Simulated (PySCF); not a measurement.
# Where does 3-methylfuran take a proton?

Parent: `Cc1ccoc1` (C5H6O). Coordinates in Å; atoms count from 1 in this order:
```
C    -1.7550   -0.0963   -0.0276
C    -0.2734    0.0684    0.0039
C     0.7211   -0.9593   -0.1342
C     1.9290   -0.3369   -0.0409
O     1.7633    0.9862    0.1429
C     0.4345    1.2243    0.1694
H    -2.2671    0.8663    0.1124
H    -2.0907   -0.5187   -0.9882
H    -2.0993   -0.7790    0.7656
H     0.5493   -2.0237   -0.2838
H     2.9556   -0.6924   -0.0851
H     0.1325    2.2591    0.3126
```

Level of theory: ωB97X-D3(BJ)/def2-TZVP single points in PySCF, grid level 2; every species was optimised with PBE0-D3(BJ)/def2-SVP. Thermal corrections: PBE0-D3(BJ)/def2-SVP frequencies, unscaled, ideal gas at 298.15 K and 1 bar, quasi-RRHO entropy.

```jsonl
{"site": "C6 (aromatic carbon)", "product": "CC1=CC=[O+]C1", "PA / kcal/mol": "208.5", "GB / kcal/mol": "201.3", "gas share": "> 99.9 %", "above best in acetone / kcal/mol": "0.00"}
{"site": "C4 (aromatic carbon)", "product": "CC1=CC[O+]=C1", "PA / kcal/mol": "203.9", "GB / kcal/mol": "196.6", "gas share": "< 0.1 %", "above best in acetone / kcal/mol": "4.43"}
{"site": "C3 (aromatic carbon)", "product": "CC1=C[O+]=CC1", "PA / kcal/mol": "193.4", "GB / kcal/mol": "186.1", "gas share": "< 0.1 %", "above best in acetone / kcal/mol": "14.02"}
{"site": "C2 (aromatic carbon)", "product": "C[C@H]1C=C[O+]=C1", "PA / kcal/mol": "188.4", "GB / kcal/mol": "181.0", "gas share": "< 0.1 %", "above best in acetone / kcal/mol": "19.34"}
{"site": "O5 (ring oxygen)", "product": "Cc1cc[oH+]c1", "PA / kcal/mol": "173.5", "GB / kcal/mol": "166.3", "gas share": "< 0.1 %", "above best in acetone / kcal/mol": "29.98"}
```

PA is −ΔH and GB is −ΔG of B + H⁺ → BH⁺ in the gas phase. Shares are Boltzmann weights among the listed products; an error of 10 kJ/mol changes a ratio about 56-fold. Sites whose products fell apart, merged with another or lost in a GFN2-xTB screen aren't listed. Values in solvent are IEF-PCM free energies relative to the most favourable product.

Of the listed sites C6 (aromatic carbon) is favoured in the gas phase, 4.7 kcal/mol ahead of C4 in free energy.

In acetone the product from C6 is solvated 52.2 kcal/mol more strongly than the parent (electrostatics only).

Measured values (NIST Chemistry WebBook, evaluated or the median of agreeing entries): proton affinity (−ΔH) 854 kJ/mol (computed 872, difference 18); gas-phase basicity (−ΔG) 821 kJ/mol (computed 842, difference 21). These are compared with the most favourable site that keeps the skeleton.

Time and hardware: the PySCF run behind this (12 atoms in its input) took 44 min of wall time on one thread of Arm Neoverse N1, with a peak memory of 0.82 GiB. The host was shared with other jobs, which can slow a run.
